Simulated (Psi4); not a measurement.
# C2H6O2 (SMILES OCCO) at OMP2/6-31G(d) (density fitting for correlation, spherical functions)

Aim: the energy change on altering one bond length of C2H6O2 at OMP2/6-31G* (density fitting for correlation, spherical functions), from 2 runs. 

The results are computed with Psi4 1.11.

## Step 1: The structure to begin with

C2H6O2: 10 atoms, total charge 0, spin state singlet. As SMILES, `OCCO`. The shape is that of a PBE0-D4/def2-TZVP optimisation. This is a higher conformer, about 11 kJ/mol above the lowest found by a separate search.

Bond lengths: O1–C2 1.411 Å, C2–C3 1.514 Å, C3–O4 1.410 Å, O1–H5 0.959 Å, C2–H6 1.098 Å, C2–H7 1.101 Å, C3–H8 1.098 Å, C3–H9 1.092 Å, O4–H10 0.960 Å. Some angles: O1–C2–C3 107.6°, C2–C3–O4 111.8°, O1–C2–H6 112.0°, O1–C2–H7 111.2°, C3–C2–H6 109.0°, C3–C2–H7 109.3°, C2–O1–H5 108.9°, C2–C3–H8 109.3°, C2–C3–H9 109.4°, O4–C3–H8 112.0°.

## Step 2: The energy at OMP2/6-31G(d) (density fitting for correlation, spherical functions)

The input, input.json:

```json
{
 "schema_name": "qcschema_input",
 "schema_version": 1,
 "molecule": {
  "schema_name": "qcschema_molecule",
  "schema_version": 2,
  "symbols": ["O", "C", "C", "O", "H", "H", "H", "H", "H", "H"],
  "geometry": [-3.27300565, 0.10355699, -0.44049516, -0.71960771, 0.86322689, -0.53176893, 0.80370052, -1.03670375, 0.97037436, 3.39659374, -0.42443249, 0.99853128, -4.28722166, 1.35739028, -1.26725034, -0.44030619, 2.74917357, 0.28572659, -0.01851932, 0.91198183, -2.49103698, 0.46109317, -2.93965796, 0.21958618, 0.17215405, -1.02215286, 2.9345557, 4.06234425, -0.65913647, -0.67312045],
  "molecular_charge": 0,
  "molecular_multiplicity": 1,
  "fix_symmetry": "c1"
 },
 "driver": "energy",
 "model": {
  "method": "omp2",
  "basis": "6-31G*"
 },
 "keywords": {
  "puream": true,
  "e_convergence": 1e-09,
  "d_convergence": 1e-08,
  "scf_type": "pk",
  "num_frozen_docc": 4
 }
}
```

Run with:

```bash
$ psi4 --qcschema input.json -n 1 --memory 1600MB
```

stdout:

```text
[...]
  Running in c1 symmetry.
[...]
  Nuclear repulsion =  130.713669457143794
[...]
  Multiplicity = 1
[...]
  Nalpha       = 17
  Nbeta        = 17
[...]
    Number of basis functions: 68
[...]
   @RHF iter   1:  -228.80567095380812   -7.21466e-01   7.03819e-03 ADIIS/DIIS
[...]
   @RHF iter  12:  -228.91872597509453   -6.25278e-13   2.43847e-09 DIIS
[...]
    Orbital Energies [Eh]
    ---------------------
    Doubly Occupied:
       1A    -20.562224     2A    -20.559085     3A    -11.275083
       4A    -11.269233     5A     -1.371237     6A     -1.357596
       7A     -0.997318     8A     -0.841717     9A     -0.716200
      10A     -0.685252    11A     -0.636417    12A     -0.611871
      13A     -0.572664    14A     -0.526214    15A     -0.491515
      16A     -0.445483    17A     -0.441258
[...]
  @RHF Final Energy:  -228.91872597509453
   => Energetics <=
    Nuclear Repulsion Energy =            130.7136694571437943
    One-Electron Energy =                -572.5440556397220462
    Two-Electron Energy =                 212.9116602074837203
    Total Energy =                       -228.9187259750945316
[...]
 Multipole Moments:
 ------------------------------------------------------------------------------------
     Multipole            Electronic (a.u.)      Nuclear  (a.u.)        Total (a.u.)
 ------------------------------------------------------------------------------------
 L = 1.  Multiply by 2.5417464519 to convert [e a0] to [Debye]
 Dipole X            :         -0.0049327           -0.1657802           -0.1707129
 Dipole Y            :         -0.1302453            0.5238926            0.3936473
 Dipole Z            :          0.2512659           -1.1243947           -0.8731289
 Magnitude           :                                                    0.9728593
[...]
	Warning: cc_lambda option is changed to TRUE
	For this residual convergence, default PCG convergence is:     1.00e-07
[...]
	DF-MP2 Total Energy (a.u.)         :  -229.52829636096527
[...]
	DF-MP2 Total Energy (a.u.)         :  -229.53345054370519
[...]
	DF-OMP2 Total Energy (a.u.)        :  -229.53345054370422
[...]
```

The result, in JSON:

```text
{
 "driver": "energy",
 "model": {
  "method": "omp2",
  "basis": "6-31G*"
 },
 "success": true,
 "return_result": -229.53345054370422,
 "properties": {
  "calcinfo_nbasis": 68,
  "calcinfo_nmo": 68,
  "calcinfo_nalpha": 17,
  "calcinfo_nbeta": 17,
  "calcinfo_natom": 10,
  "nuclear_repulsion_energy": 130.7136694571438,
  "return_energy": -229.53345054370422,
  "scf_one_electron_energy": -572.544055639722,
  "scf_two_electron_energy": 212.91166020748372,
  "scf_dipole_moment": [-0.1707129154516469, 0.39364734903806287, -0.8731288619113031],
  "scf_total_energy": -228.91872597509453,
  "scf_iterations": 12,
  "mp2_singles_energy": 0.0,
  "mp2_doubles_energy": -0.6095703858707393,
  "mp2_correlation_energy": -0.6095703858707395,
  "mp2_total_energy": -229.52829636096527
 }
}
```

It took 9.3 s on 1 thread of Intel Xeon Platinum 8488C (Sapphire Rapids), shared host; peak memory 0.26 GiB.

## Step 3: The distorted shape

The input, c2h6o2.xyz:

```xyz
10
C2H6O2
O     -1.843291     0.047061     0.077916
C     -0.492091     0.449061     0.029616
C      0.314009    -0.556339     0.824516
O      1.686109    -0.232339     0.839416
H     -2.379991     0.710561    -0.359584
H     -0.344291     1.447061     0.462216
H     -0.009800     0.482600    -1.318200
H      0.132709    -1.563339     0.427216
H     -0.020191    -0.548639     1.863916
H      2.038409    -0.356539    -0.045184
```

The input, c2h6o2.py:

```python
import psi4

psi4.set_memory('1600 MB')
psi4.set_num_threads(1)
psi4.core.set_output_file('psi4.out', False)

with open('c2h6o2.xyz') as f:
    atoms = ''.join(f.readlines()[2:])
mol = psi4.geometry('0 1\n' + atoms + 'symmetry c1')

psi4.set_options({
    'reference': 'rhf',
    'puream': True,
    'e_convergence': 1e-09,
    'd_convergence': 1e-08,
    'scf_type': 'pk',
    'num_frozen_docc': 4,
})

E = psi4.energy('omp2/6-31G*', molecule=mol)
print('E =', round(E, 9))
for k, v in sorted(psi4.core.scalar_variables().items()):
    print(f'{k:45s} {v:18.10f}')
```

Run with:

```bash
$ python c2h6o2.py
```

psi4.out:

```text
[...]
  Running in c1 symmetry.
[...]
  Nuclear repulsion =  129.480753384762920
[...]
  Multiplicity = 1
[...]
  Nalpha       = 17
  Nbeta        = 17
[...]
    Number of basis functions: 68
[...]
   @RHF iter   1:  -228.76034431615136   -8.62211e-01   7.09825e-03 DIIS/ADIIS
[...]
   @RHF iter  12:  -228.87792920638293   -2.64322e-12   5.09736e-09 DIIS
[...]
    Orbital Energies [Eh]
    ---------------------
    Doubly Occupied:
       1A    -20.574991     2A    -20.560120     3A    -11.315447
       4A    -11.275875     5A     -1.378423     6A     -1.361149
       7A     -0.995534     8A     -0.831081     9A     -0.721508
      10A     -0.680742    11A     -0.622598    12A     -0.618235
      13A     -0.568994    14A     -0.526316    15A     -0.495348
      16A     -0.445908    17A     -0.420174
[...]
  @RHF Final Energy:  -228.87792920638293
   => Energetics <=
    Nuclear Repulsion Energy =            129.4807533847629202
    One-Electron Energy =                -569.9324789794645767
    Two-Electron Energy =                 211.5737963883187263
    Total Energy =                       -228.8779292063829303
[...]
 Multipole Moments:
 ------------------------------------------------------------------------------------
     Multipole            Electronic (a.u.)      Nuclear  (a.u.)        Total (a.u.)
 ------------------------------------------------------------------------------------
 L = 1.  Multiply by 2.5417464519 to convert [e a0] to [Debye]
 Dipole X            :         -0.1995108           -0.0716353           -0.2711461
 Dipole Y            :         -0.1607035            0.5304393            0.3697358
 Dipole Z            :          0.7429864           -1.3874940           -0.6445076
 Magnitude           :                                                    0.7909581
[...]
	Warning: cc_lambda option is changed to TRUE
	For this residual convergence, default PCG convergence is:     1.00e-07
[...]
	DF-MP2 Total Energy (a.u.)         :  -229.49298868028248
[...]
	DF-MP2 Total Energy (a.u.)         :  -229.49879405485365
[...]
	DF-OMP2 Total Energy (a.u.)        :  -229.49879405485902
[...]
```

On the terminal:

```text
E = -229.498794055
CURRENT CORRELATION ENERGY                         -0.6208648485
CURRENT ENERGY                                   -229.4987940549
CURRENT REFERENCE ENERGY                         -228.8779292064
DD SOLVATION ENERGY                                 0.0000000000
HF KINETIC ENERGY                                 228.4635180222
HF POTENTIAL ENERGY                              -457.3414472286
HF TOTAL ENERGY                                  -228.8779292064
HF VIRIAL RATIO                                     2.0018139053
MP2 CORRELATION ENERGY                             -0.6150594739
MP2 DOUBLES ENERGY                                 -0.6150594739
MP2 SINGLES ENERGY                                  0.0000000000
MP2 TOTAL ENERGY                                 -229.4929886803
NUCLEAR REPULSION ENERGY                          129.4807533848
OMP2 CORRELATION ENERGY                            -0.6208648485
OMP2 REFERENCE CORRECTION ENERGY                    0.0063352676
OMP2 TOTAL ENERGY                                -229.4987940549
ONE-ELECTRON ENERGY                              -569.9324789795
PCM POLARIZATION ENERGY                             0.0000000000
PE ENERGY                                           0.0000000000
SCF ITERATION ENERGY                             -228.8779292064
SCF ITERATIONS                                     12.0000000000
SCF TOTAL ENERGY                                 -228.8779292064
SCS(N)-MP2 CORRELATION ENERGY                     228.8779292064
SCS(N)-MP2 TOTAL ENERGY                             0.0000000000
SCS(N)-OMP2 CORRELATION ENERGY                    228.8779292064
SCS(N)-OMP2 TOTAL ENERGY                            0.0000000000
SCS-MP2 CORRELATION ENERGY                        228.8779292064
SCS-MP2 TOTAL ENERGY                                0.0000000000
SCS-OMP2 CORRELATION ENERGY                       228.8779292064
SCS-OMP2 TOTAL ENERGY                               0.0000000000
SOS-MP2 CORRELATION ENERGY                        228.8779292064
SOS-MP2 TOTAL ENERGY                                0.0000000000
SOS-OMP2 CORRELATION ENERGY                       228.8779292064
SOS-OMP2 TOTAL ENERGY                               0.0000000000
TWO-ELECTRON ENERGY                               211.5737963883
```

Wall time 9.6 s (1 thread of Intel Xeon Platinum 8488C (Sapphire Rapids), shared host); peak memory 0.27 GiB.

## Step 4: What came out

At OMP2/6-31G* (density fitting for correlation, spherical functions), 4 core orbitals frozen:

| quantity | value |
| --- | --- |
| first shape: total energy | -229.53345 Eh |
| first shape: HOMO energy (Hartree–Fock orbitals) | -12.01 eV |
| first shape: LUMO energy (Hartree–Fock orbitals) | 5.87 eV |
| first shape: HOMO–LUMO gap (Hartree–Fock orbitals) | 17.87 eV |
| first shape: correlation energy (4 core orbitals frozen) | -614.7 mEh |
| distorted shape: total energy | -229.49879 Eh |
| distorted shape: HOMO energy (Hartree–Fock orbitals) | -11.43 eV |
| distorted shape: LUMO energy (Hartree–Fock orbitals) | 5.31 eV |
| distorted shape: HOMO–LUMO gap (Hartree–Fock orbitals) | 16.74 eV |
| distorted shape: correlation energy (4 core orbitals frozen) | -620.9 mEh |
| energy change with the C2–H7 bond stretched from 1.101 to 1.432 Å | 0.943 eV |

With the C2–H7 bond stretched from 1.101 to 1.432 Å the energy rises by 0.94 eV (91.0 kJ/mol). The first shape isn't relaxed at this level, so the change isn't measured from a minimum.
